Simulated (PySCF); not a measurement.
Gas-phase reaction: 4 CH3 + 2 C4H6 (cyclic) = 3 C4H8 (isobutene)

Method: PySCF energies plus ideal-gas RRHO corrections (1 bar). 'Table' is the NASA 1993 thermochemical table (part measured, part estimated). † marks an energy on the PBE0/def2-TZVP geometry and frequencies; other levels use their own. CCSD(T) freezes the core. 6-31G* has spherical d functions here. Open shells (unrestricted): CH3 (multiplicity 2); the rest are closed-shell singlets. B3LYP is the form with VWN-RPA correlation. CCSD(T) isn't extrapolated to the basis-set limit. The harmonic model lacks anharmonicity and excited electronic states, which grow with temperature; levels with a mode under 35 cm⁻¹ are left out. Internal rotation in C4H8 (isobutene) is treated as a harmonic vibration of one conformer, which makes the entropy rough. The table's entry may be an old estimate for C4H6 (cyclic) (not checked at source).

```csv
level,"ΔH°(298 K), kJ",minus table,"ΔG°(800 K), kJ"
table,-952.3,-,-612.5
B3LYP/6-31G*,-935.9,16.4,-581.8
CCSD(T)/def2-SVP†,-947.0,5.3,-597.0
PBE0/def2-TZVP,-920.2,32.1,-570.2
r2SCAN/def2-TZVP†,-894.2,58.1,-544.2
ωB97M-V/def2-TZVP†,-960.4,-8.1,-610.4
```
